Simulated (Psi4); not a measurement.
# SiS (SMILES [Si-]#[S+]) at SCAN/cc-pVTZ (sweep point 6)

Aim: the vertical ionisation energy of SiS at SCAN/cc-pVTZ (sweep point 6), from 2 runs. 

Program for the calculation: Psi4 1.11.

## (1) Starting point

SiS has 2 atoms, charge 0, and is taken as a singlet. SMILES: `[Si-]#[S+]`. The bond length is the measured one.

Bond lengths: Si1–S2 1.929 Å.

## (2) A single-point energy at SCAN/cc-pVTZ (sweep point 6)

Input file calc.dat:

```
memory 1.6 GB

molecule mol {
  0 1
  Si     0.000000     0.000000     0.000000
  S      0.000000     0.000000     1.929321
  units angstrom
  symmetry c1
}

set {
  basis cc-pVTZ
  puream true
  scf_type pk
  dft_radial_points 99
  dft_spherical_points 590
}

energy("scan")
```

Command:

```console
psi4 -i calc.dat -o calc.out -n 1
```

calc.out (excerpt; [...] marks lines left out):

```text
[...]
  Running in c1 symmetry.
[...]
  Nuclear repulsion =   61.439073741528752
[...]
  Multiplicity = 1
[...]
  Nalpha       = 15
  Nbeta        = 15
[...]
    Number of basis functions: 68
[...]
   @RKS iter   1:  -687.65368086955789   -2.06865e-01   6.95760e-03 DIIS/ADIIS
[...]
   @RKS iter   9:  -687.76527904298428   -4.35443e-09   3.87291e-08 DIIS
[...]
    Orbital Energies [Eh]
    ---------------------
    Doubly Occupied:
       1A    -88.541950     2A    -65.905532     3A     -7.854162
       4A     -5.796832     5A     -5.796832     6A     -5.795606
       7A     -5.250847     8A     -3.595953     9A     -3.595953
      10A     -3.589358    11A     -0.680717    12A     -0.410986
      13A     -0.274410    14A     -0.274410    15A     -0.265102
[...]
  @RKS Final Energy:  -687.76527904298428
   => Energetics <=
    Nuclear Repulsion Energy =             61.4390737415287518
    One-Electron Energy =               -1073.6126077210180938
    Two-Electron Energy =                 371.0061227401973838
    DFT Exchange-Correlation Energy =     -46.5978678036923100
    Empirical Dispersion Energy =           0.0000000000000000
    VV10 Nonlocal Energy =                  0.0000000000000000
    Total Energy =                       -687.7652790429842753
[...]
 Multipole Moments:
 ------------------------------------------------------------------------------------
     Multipole            Electronic (a.u.)      Nuclear  (a.u.)        Total (a.u.)
 ------------------------------------------------------------------------------------
 L = 1.  Multiply by 2.5417464519 to convert [e a0] to [Debye]
 Dipole X            :          0.0000000            0.0000000            0.0000000
 Dipole Y            :         -0.0000000            0.0000000           -0.0000000
 Dipole Z            :         -0.6415393            0.0013275           -0.6402118
 Magnitude           :                                                    0.6402118
[...]
```

Wall time 9 s (1 thread of Intel Xeon Platinum 8375C at 2.90GHz (Ice Lake), shared host); peak memory 0.97 GiB.

## (3) The doublet cation at the same level

Input file ssi.dat:

```
memory 1.6 GB

molecule system {
  1 2
  Si     0.000000     0.000000     0.000000
  S      0.000000     0.000000     1.929321
  symmetry c1
}

set reference uks
set puream true
set scf_type pk
set dft_radial_points 99
set dft_spherical_points 590
set maxiter 150

e_tot, wfn = energy("scan/cc-pVTZ", return_wfn=True)
```

Command:

```console
psi4 ssi.dat ssi.out -n 1
```

ssi.out (excerpt; [...] marks lines left out):

```text
[...]
  Running in c1 symmetry.
[...]
  Nuclear repulsion =   61.439073741528752
[...]
  Multiplicity = 2
[...]
  Nalpha       = 15
  Nbeta        = 14
[...]
    Number of basis functions: 68
[...]
   @UKS iter   1:  -687.28792642394671    1.58889e-01   6.01722e-03 ADIIS/DIIS
[...]
   @UKS iter  10:  -687.38492712869288   -3.16610e-07   7.04873e-07 DIIS
[...]
   @S^2 Observed:                7.637728481E-01
[...]
    Orbital Energies [Eh]
    ---------------------
    Alpha Occupied:
       1A    -88.843954     2A    -66.231091     3A     -8.150026
       4A     -6.100033     5A     -6.090343     6A     -6.090343
       7A     -5.570824     8A     -3.914893     9A     -3.914893
      10A     -3.914888    11A     -0.965578    12A     -0.701159
      13A     -0.569668    14A     -0.532284    15A     -0.532284
    Alpha Virtual:
      16A     -0.374188    17A     -0.374188    18A     -0.214078
      19A     -0.096280    20A     -0.066006    21A     -0.066006
      22A     -0.062991    23A     -0.062931    24A      0.011437
      25A      0.033874    26A      0.050245    27A      0.050245
[...]
  @UKS Final Energy:  -687.38492712869288
   => Energetics <=
    Nuclear Repulsion Energy =             61.4390737415287518
    One-Electron Energy =               -1064.7284029822199045
    Two-Electron Energy =                 362.2126421783337378
    DFT Exchange-Correlation Energy =     -46.3082400663354434
    Empirical Dispersion Energy =           0.0000000000000000
    VV10 Nonlocal Energy =                  0.0000000000000000
    Total Energy =                       -687.3849271286928797
[...]
 Multipole Moments:
 ------------------------------------------------------------------------------------
     Multipole            Electronic (a.u.)      Nuclear  (a.u.)        Total (a.u.)
 ------------------------------------------------------------------------------------
 L = 1.  Multiply by 2.5417464519 to convert [e a0] to [Debye]
 Dipole X            :         -0.0000000            0.0000000           -0.0000000
 Dipole Y            :          0.0000000            0.0000000            0.0000000
 Dipole Z            :         -1.4085829            0.0013275           -1.4072554
 Magnitude           :                                                    1.4072554
[...]
```

Run time: 12 s. Hardware: 1 thread of Intel Xeon Platinum 8375C at 2.90GHz (Ice Lake), shared host; peak memory 0.97 GiB.

## (4) Results

At SCAN/cc-pVTZ (sweep point 6):

| quantity | value |
| --- | --- |
| singlet SiS: total energy | -687.76528 Eh |
| singlet SiS: dipole moment | 1.63 D |
| singlet SiS: HOMO energy | -7.21 eV |
| singlet SiS: LUMO energy | -3.03 eV |
| singlet SiS: HOMO–LUMO gap | 4.19 eV |
| doublet cation: total energy | -687.38493 Eh |
| doublet cation: HOMO energy (highest over α and β) | -14.39 eV |
| doublet cation: LUMO energy (lowest over α and β) | -13.31 eV |
| doublet cation: ⟨S²⟩ | 0.764 |
| vertical ionisation energy (to the doublet cation) | 10.350 eV |

In words: The vertical ionisation energy comes to 10.35 eV (239 kcal/mol). −ε(HOMO) before ionisation, 7.21 eV, is 3.14 eV below this ionisation energy.
